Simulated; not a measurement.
Input file for the program: U-CCSD(T)/cc-pV(T+d)Z on H2P (SMILES [PH2]), 2S+1 = 2. Files ending in .json are basis or fitting sets from the Basis Set Exchange.

Input:
```yaml
crystal:
  periodic: [false, false, false]
  atoms:
    - {symbol: P, position_ang: [-0.00041832, 0.11660369, 0.00000000]}
    - {symbol: H, position_ang: [-1.01843524, -0.87819260, 0.00000000]}
    - {symbol: H, position_ang: [1.02470997, -0.87086282, 0.00000000]}
basis:
  gaussian:
    orbitals: cc-pV_T+d_Z.json
magnetization: {spin_polarized: true, initial_magnetization: 1}
correlation: {method: ccsd_t, electrons: outside_noble_gas}
accuracy: high
relax: {f_tol: 0.0005, max_steps: 60}
scf: {omitted_lower_state_checks: [cluster_reference]}
output: {forces: true}
```

Output:

```
WARN dft: RAYON_NUM_THREADS=1 ignored (pool sized by the plan → 1); use --threads N
Functional definition: HF
these checks for a lower state are left out or cut short: cluster_reference
integrals: 0.14 GiB planned
1128 factors; integrals over basis functions are off by at most 2.1e-9 eV
mean field: 0.15 GiB planned
mean field evaluation 1: about -9302.7479 eV, gradient 6.4e0 eV
mean field evaluation 2: about -9302.7481 eV, gradient 6.4e0 eV
mean field evaluation 4: about -9303.2585 eV, gradient 6.7e-1 eV
mean field evaluation 8: about -9303.2658 eV, gradient 1.1e-3 eV
mean field -9303.26582823 eV, -341.8887132072 hartree, gradient 1.0e-8 eV, S^2 0.769452; 0 other end points of the search recorded, 0 dependent functions left out
5 core orbitals not correlated
reference -9303.26582823 eV, -341.8887132072 hartree; 4, 3 occupied and 58, 59 virtual orbitals, 1128 factors
densities: 0.52 GiB planned
second order -3.73357328 eV of doubles, -0.00000000 eV of singles
coupled cluster: 0.42 GiB planned
cycle   1  -4.25733725 eV  change   -5.2e-1 eV  update   5.6e-2
cycle   2  -4.45782013 eV  change   -2.0e-1 eV  update   2.1e-2
cycle   3  -4.46987283 eV  change   -1.2e-2 eV  update   6.1e-3
cycle   4  -4.46965565 eV  change    2.2e-4 eV  update   1.8e-3
cycle   5  -4.46926402 eV  change    3.9e-4 eV  update   6.1e-4
cycle   6  -4.46933820 eV  change   -7.4e-5 eV  update   1.7e-4
cycle   7  -4.46937420 eV  change   -3.6e-5 eV  update   4.8e-5
cycle   8  -4.46937468 eV  change   -4.8e-7 eV  update   1.5e-5
cycle   9  -4.46937064 eV  change    4.0e-6 eV  update   5.0e-6
cycle  10  -4.46937277 eV  change   -2.1e-6 eV  update   1.7e-6
cycle  11  -4.46937256 eV  change    2.0e-7 eV  update   6.0e-7
cycle  12  -4.46937241 eV  change    1.5e-7 eV  update   2.0e-7
cycle  13  -4.46937228 eV  change    1.3e-7 eV  update   6.8e-8
cycle  14  -4.46937232 eV  change   -3.9e-8 eV  update   2.6e-8
cycle  15  -4.46937232 eV  change   -5.1e-9 eV  update   1.6e-8
cycle  16  -4.46937227 eV  change    5.9e-8 eV  update   7.4e-8
cycle  17  -4.46937224 eV  change    2.3e-8 eV  update   2.3e-8
cycle  18  -4.46937224 eV  change    3.8e-9 eV  update   6.1e-9
cycle  19  -4.46937224 eV  change  -1.6e-10 eV  update   1.8e-9
cycle  20  -4.46937224 eV  change  -1.1e-10 eV  update  5.2e-10
perturbative correction -0.15180026 eV, -0.0055785567 hartree
the calculation of the forces begins
relax step   1: F+E_penalty+E_count = -9307.88700073 eV  Δ(F+E_penalty+E_count) = +0.000e0 eV  max|allowed force component| = 1.047e-1 eV/Å  Δτ_max = 0.0000 Å  (43 SCF iters, accepted)
these checks for a lower state are left out or cut short: starts, cluster_reference, orbital_swaps, neighbouring_geometries, increment
integrals: 0.14 GiB planned
1128 factors; integrals over basis functions are off by at most 2.1e-9 eV
mean field: 0.15 GiB planned
mean field evaluation 16: about -9303.2672 eV, gradient 7.8e-2 eV
mean field -9303.26736712 eV, -341.8887697605 hartree, gradient 5.9e-8 eV, S^2 0.769441; 0 other end points of the search recorded, 0 dependent functions left out
5 core orbitals not correlated
reference -9303.26736712 eV, -341.8887697605 hartree; 4, 3 occupied and 58, 59 virtual orbitals, 1128 factors
densities: 0.52 GiB planned
second order -3.73301109 eV of doubles, -0.00000000 eV of singles
coupled cluster: 0.42 GiB planned
cycle   1  -4.25662910 eV  change   -5.2e-1 eV  update   5.6e-2
cycle   2  -4.45677728 eV  change   -2.0e-1 eV  update   2.1e-2
cycle   3  -4.46877587 eV  change   -1.2e-2 eV  update   6.0e-3
cycle   4  -4.46855341 eV  change    2.2e-4 eV  update   1.7e-3
cycle   5  -4.46816187 eV  change    3.9e-4 eV  update   6.1e-4
cycle   6  -4.46823718 eV  change   -7.5e-5 eV  update   1.7e-4
cycle   7  -4.46827318 eV  change   -3.6e-5 eV  update   4.8e-5
cycle   8  -4.46827329 eV  change   -1.1e-7 eV  update   1.5e-5
cycle   9  -4.46826968 eV  change    3.6e-6 eV  update   5.1e-6
cycle  10  -4.46827157 eV  change   -1.9e-6 eV  update   1.7e-6
cycle  11  -4.46827129 eV  change    2.8e-7 eV  update   6.0e-7
cycle  12  -4.46827117 eV  change    1.2e-7 eV  update   2.0e-7
cycle  13  -4.46827108 eV  change    9.3e-8 eV  update   6.5e-8
cycle  14  -4.46827108 eV  change   -4.4e-9 eV  update   3.0e-8
cycle  15  -4.46827108 eV  change   -2.0e-9 eV  update   1.8e-8
cycle  16  -4.46827113 eV  change   -4.7e-8 eV  update   6.5e-8
cycle  17  -4.46827114 eV  change   -5.5e-9 eV  update   2.0e-8
cycle  18  -4.46827114 eV  change   -2.7e-9 eV  update   5.3e-9
cycle  19  -4.46827114 eV  change  -1.4e-10 eV  update   1.5e-9
cycle  20  -4.46827114
[...]
  -4.46786022 eV  change    1.7e-9 eV  update   2.0e-9
cycle  20  -4.46786022 eV  change   4.1e-10 eV  update  5.0e-10
perturbative correction -0.15148982 eV, -0.0055671481 hartree
the calculation of the forces begins
mean field evaluation 32: about -9303.2678 eV, gradient 9.4e-3 eV
relax step   3: F+E_penalty+E_count = -9307.88725682 eV  Δ(F+E_penalty+E_count) = -3.259e-5 eV  max|allowed force component| = 2.037e-3 eV/Å  Δτ_max = 0.0012 Å  (29 SCF iters, accepted)
these checks for a lower state are left out or cut short: starts, cluster_reference, orbital_swaps, neighbouring_geometries, increment
integrals: 0.14 GiB planned
1128 factors; integrals over basis functions are off by at most 2.1e-9 eV
mean field: 0.15 GiB planned
mean field -9303.26800326 eV, -341.8887931381 hartree, gradient 2.8e-8 eV, S^2 0.769434; 0 other end points of the search recorded, 0 dependent functions left out
5 core orbitals not correlated
reference -9303.26800326 eV, -341.8887931381 hartree; 4, 3 occupied and 58, 59 virtual orbitals, 1128 factors
densities: 0.52 GiB planned
second order -3.73283424 eV of doubles, -0.00000000 eV of singles
coupled cluster: 0.42 GiB planned
cycle   1  -4.25635568 eV  change   -5.2e-1 eV  update   5.6e-2
cycle   2  -4.45631226 eV  change   -2.0e-1 eV  update   2.1e-2
cycle   3  -4.46828230 eV  change   -1.2e-2 eV  update   6.0e-3
cycle   4  -4.46805571 eV  change    2.3e-4 eV  update   1.7e-3
cycle   5  -4.46766471 eV  change    3.9e-4 eV  update   6.1e-4
cycle   6  -4.46774060 eV  change   -7.6e-5 eV  update   1.7e-4
cycle   7  -4.46777609 eV  change   -3.5e-5 eV  update   4.8e-5
cycle   8  -4.46777652 eV  change   -4.2e-7 eV  update   1.5e-5
cycle   9  -4.46777260 eV  change    3.9e-6 eV  update   5.1e-6
cycle  10  -4.46777448 eV  change   -1.9e-6 eV  update   1.7e-6
cycle  11  -4.46777428 eV  change    2.0e-7 eV  update   6.0e-7
cycle  12  -4.46777426 eV  change    2.2e-8 eV  update   2.0e-7
cycle  13  -4.46777414 eV  change    1.3e-7 eV  update   6.8e-8
cycle  14  -4.46777408 eV  change    5.2e-8 eV  update   2.8e-8
cycle  15  -4.46777408 eV  change    1.6e-9 eV  update   1.7e-8
cycle  16  -4.46777406 eV  change    1.7e-8 eV  update   6.5e-8
cycle  17  -4.46777404 eV  change    2.1e-8 eV  update   2.1e-8
cycle  18  -4.46777404 eV  change    1.7e-9 eV  update   5.3e-9
cycle  19  -4.46777404 eV  change   4.0e-10 eV  update   1.6e-9
cycle  20  -4.46777404 eV  change   2.1e-10 eV  update  5.2e-10
perturbative correction -0.15148013 eV, -0.0055667922 hartree
the calculation of the forces begins
relax step   4: F+E_penalty+E_count = -9307.88725743 eV  Δ(F+E_penalty+E_count) = -6.136e-7 eV  max|allowed force component| = 1.063e-3 eV/Å  Δτ_max = 0.0004 Å  (30 SCF iters, accepted)
these checks for a lower state are left out or cut short: starts, cluster_reference, orbital_swaps, neighbouring_geometries, increment
integrals: 0.14 GiB planned
1128 factors; integrals over basis functions are off by at most 2.1e-9 eV
mean field: 0.15 GiB planned
mean field -9303.26796938 eV, -341.8887918931 hartree, gradient 1.5e-8 eV, S^2 0.769434; 0 other end points of the search recorded, 0 dependent functions left out
5 core orbitals not correlated
reference -9303.26796938 eV, -341.8887918931 hartree; 4, 3 occupied and 58, 59 virtual orbitals, 1128 factors
densities: 0.52 GiB planned
second order -3.73286392 eV of doubles, -0.00000000 eV of singles
coupled cluster: 0.42 GiB planned
cycle   1  -4.25638354 eV  change   -5.2e-1 eV  update   5.6e-2
cycle   2  -4.45634126 eV  change   -2.0e-1 eV  update   2.1e-2
cycle   3  -4.46831193 eV  change   -1.2e-2 eV  update   6.0e-3
cycle   4  -4.46808582 eV  change    2.3e-4 eV  update   1.7e-3
cycle   5  -4.46769440 eV  change    3.9e-4 eV  update   6.1e-4
cycle   6  -4.46776998 eV  change   -7.6e-5 eV  update   1.7e-4
cycle   7  -4.46780602 eV  change   -3.6e-5 eV  update   4.8e-5
cycle   8  -4.46780613 eV  change   -1.1e-7 eV  update   1.5e-5
cycle   9  -4.46780237 eV  change    3.8e-6 eV  update   5.1e-6
cycle  10  -4.46780430 eV  change   -1.9e-6 eV  update   1.7e-6
cycle  11  -4.46780409 eV  change    2.0e-7 eV  update   6.0e-7
cycle  12  -4.46780393 eV  change    1.7e-7 eV  update   2.0e-7
cycle  13  -4.46780385 eV  change    7.3e-8 eV  update   6.7e-8
cycle  14  -4.46780388 eV  change   -2.3e-8 eV  update   2.7e-8
cycle  15  -4.46780389 eV  change   -1.8e-8 eV  update   1.6e-8
cycle  16  -4.46780387 eV  change    2.3e-8 eV  update   7.2e-8
cycle  17  -4.46780385 eV  change    1.5e-8 eV  update   2.4e-8
cycle  18  -4.46780385 eV  change    2.6e-9 eV  update   5.9e-9
cycle  19  -4.46780385 eV  change   6.4e-10 eV  update   1.5e-9
cycle  20  -4.46780385 eV  change   8.2e-11 eV  update  3.9e-10
perturbative correction -0.15148428 eV, -0.0055669446 hartree
the calculation of the forces begins
relax step   5: F+E_penalty+E_count = -9307.88725751 eV  Δ(F+E_penalty+E_count) = -7.740e-8 eV  max|allowed force component| = 6.356e-6 eV/Å  Δτ_max = 0.0001 Å  (28 SCF iters, accepted)
these checks for a lower state are left out or cut short: cluster_reference
integrals: 0.14 GiB planned
1128 factors; integrals over basis functions are off by at most 2.1e-9 eV
mean field: 0.15 GiB planned
mean field evaluation 64: about -9303.2680 eV, gradient 1.0e-8 eV
mean field -9303.26796938 eV, -341.8887918931 hartree, gradient 1.5e-8 eV, S^2 0.769434; 1 other end points of the search recorded, 0 dependent functions left out
5 core orbitals not correlated
reference -9303.26796938 eV, -341.8887918931 hartree; 4, 3 occupied and 58, 59 virtual orbitals, 1128 factors
densities: 0.52 GiB planned
second order -3.73286392 eV of doubles, -0.00000000 eV of singles
coupled cluster: 0.42 GiB planned
cycle   1  -4.25638354 eV  change   -5.2e-1 eV  update   5.6e-2
cycle   2  -4.45634126 eV  change   -2.0e-1 eV  update   2.1e-2
cycle   3  -4.46831193 eV  change   -1.2e-2 eV  update   6.0e-3
cycle   4  -4.46808582 eV  change    2.3e-4 eV  update   1.7e-3
cycle   5  -4.46769440 eV  change    3.9e-4 eV  update   6.1e-4
cycle   6  -4.46776998 eV  change   -7.6e-5 eV  update   1.7e-4
cycle   7  -4.46780602 eV  change   -3.6e-5 eV  update   4.8e-5
cycle   8  -4.46780613 eV  change   -1.1e-7 eV  update   1.5e-5
cycle   9  -4.46780237 eV  change    3.8e-6 eV  update   5.1e-6
cycle  10  -4.46780430 eV  change   -1.9e-6 eV  update   1.7e-6
cycle  11  -4.46780409 eV  change    2.0e-7 eV  update   6.0e-7
cycle  12  -4.46780393 eV  change    1.6e-7 eV  update   2.0e-7
cycle  13  -4.46780385 eV  change    7.9e-8 eV  update   6.7e-8
cycle  14  -4.46780387 eV  change   -1.3e-8 eV  update   2.6e-8
cycle  15  -4.46780387 eV  change   -9.2e-9 eV  update   1.6e-8
cycle  16  -4.46780387 eV  change    7.9e-9 eV  update   7.1e-8
cycle  17  -4.46780385 eV  change    1.4e-8 eV  update   2.4e-8
cycle  18  -4.46780385 eV  change   9.7e-10 eV  update   5.8e-9
cycle  19  -4.46780385 eV  change   4.1e-10 eV  update   1.5e-9
cycle  20  -4.46780385 eV  change  -7.3e-11 eV  update  4.7e-10
perturbative correction -0.15148428 eV, -0.0055669446 hartree
the calculation of the forces begins
Total energy: -9307.88725751 eV, -342.0585476008 hartree
Atom 0 at    -0.000410     0.114313    -0.000000 Å, force     0.000000    -0.000006     0.000000 eV/Å
Atom 1 at    -1.016857    -0.877041     0.000000 Å, force     0.000003     0.000003    -0.000000 eV/Å
Atom 2 at     1.023123    -0.869723     0.000000 Å, force    -0.000003     0.000003     0.000000 eV/Å
Dipole moment:     0.000443    -0.123400    -0.000000 e Å
Checks for a lower state left out: cluster_reference
```

Self-consistency was reached.

Cost: about 2.0 core-minutes (a rough figure).
